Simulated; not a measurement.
Energy of Hf in a hypothetical β-W (A15) structure (space group No. 223) less that of hcp Hf, by level of theory

No measured value is used here.

| level (code) | value (meV/atom) |
|---|---|
| PBE | 242 |
| PBEsol | 229 |
| PBE-D3(BJ) | 241 |

Density-functional levels without +SOC have no spin–orbit coupling. Each level is taken at its own relaxed cell. The program's density-functional and Hartree–Fock values are scalar-relativistic unless marked +SOC, with PAW data made under PBE.

The program is a first-principles code.
